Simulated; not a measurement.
A calculation on C (a stack of flat, graphite-like layers, P6₃/mmc, No. 194, 12 atoms in the cell; start mp-606949) returned lattice constant a 2.445 Å, lattice parameter c 20.453 Å, equilibrium volume per atom 8.82 Å³/atom.

Task: Which level of theory produced these numbers?
A. r²SCAN
B. PBE-D3(BJ)
C. LDA
D. PBEsol

Result: C, LDA

The others give: PBE-D3(BJ) 2.465 Å, 20.600 Å, 9.03 Å³/atom; PBEsol 2.459 Å, 22.525 Å, 9.83 Å³/atom; r²SCAN 2.456 Å, 29.673 Å, 12.92 Å³/atom. The r²SCAN c and volume are not equilibrium values: without a dispersion correction, some of the layers drifted far apart, and the relaxation stopped where the energy hardly changes with their spacing. PBEsol, also run without a dispersion correction, leaves c loosely determined too.

Unless a cell is named, each level is at the cell where its own relaxation stopped (LDA 8.82, PBE-D3(BJ) 9.03, PBEsol 9.83, r²SCAN 12.92 Å³/atom).

Caveats: the relaxation could not lower the start's symmetry, so the cell can be a saddle point above a distorted one (PBE-D3(BJ), PBEsol, r²SCAN, LDA). The program's density-functional and Hartree–Fock values are scalar-relativistic unless marked +SOC, with PAW data made under PBE.

A start named mp-… is a Materials Project structure, which need not be a measured phase.
